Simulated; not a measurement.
A nudged elastic band was laid between two geometries of BH3O + H2 (7 atoms, charge 0, multiplicity 1).

All numbers below come from RKS PBE-D4/def2-SVPD.

```json
{
 "movable images": "5",
 "climbing image": "yes",
 "spring": "5.0 eV/Å²",
 "optimiser": "quadratic models (default)",
 "start path": "through a guess of the saddle point",
 "force threshold": "0.03 eV/Å",
 "iteration limit": "60",
 "end points": "relaxed"
}
```

First end point:

```xyz
7
Properties=species:S:1:pos:R:3
B -0.075 -0.404 0.238
O -0.103 -0.871 1.515
H -1.001 -0.934 1.884
H 1.017 -0.310 -0.282
H -1.107 -0.114 -0.338
H -0.048 2.568 0.492
H 0.530 2.345 0.947
```

Last end point:

```xyz
7
Properties=species:S:1:pos:R:3
B -0.143 0.374 -0.083
O 0.033 -0.051 1.560
H -0.826 0.075 2.006
H 0.989 0.204 -0.505
H -0.980 -0.433 -0.458
H -0.519 1.540 -0.039
H 0.659 0.572 1.975
```

**Question.** Which bonds break or form, and what moves?

**Answer.** Bonds broken: H6–H7. Bonds formed: B1–H6, O2–H7. BH3O + H2 becomes BH5O.

**Question.** Give the energies along the band, and the barrier.

**Answer.** The run converged. The highest image is number 3 of 0 to 6, 1.33 eV above the first end and 0.75 eV above the last; the last end lies 0.58 eV above the first. A vibrational analysis at the climbing image gives one clearly imaginary mode, 1175i cm⁻¹: a first-order saddle point. The orbitals stay closed-shell, which can raise the energy where a bond breaks towards radicals; this wasn't checked here.

```
image  path coordinate (Å)  energy (eV)  H6–H7 (Å)  B1–H6 (Å)  O2–H7 (Å)
    0                 0.00         0.00       0.77       2.98       3.33
    1                 0.73         0.04       0.77       2.50       2.67
    2                 1.47         0.36       0.78       1.90       2.04
    3                 2.20         1.33       1.05       1.35       1.28
    4                 2.80         0.75       1.74       1.24       0.98
    5                 3.41         0.59       2.33       1.23       0.97
    6                 4.01         0.58       2.53       1.23       0.98
```

**Question.** What is the geometry of the highest image?

**Answer.** 
```xyz
7
Properties=species:S:1:pos:R:3
B 0.000 0.226 0.116
O 0.033 -0.143 1.671
H -0.867 -0.368 1.964
H 1.040 -0.064 -0.431
H -1.068 0.005 -0.414
H 0.051 1.559 0.314
H 0.023 1.066 1.236
```

**Question.** What are the harmonic wavenumbers there?

**Answer.** 1175i, 474, 770, 783, 988, 1008, 1046, 1124, 1190, 1351, 1987, 2131, 2514, 2612, 3734 cm⁻¹.

Run time: 66 s on 1 thread of Arm Neoverse V2 (shared host), peak memory 0.12 GiB.
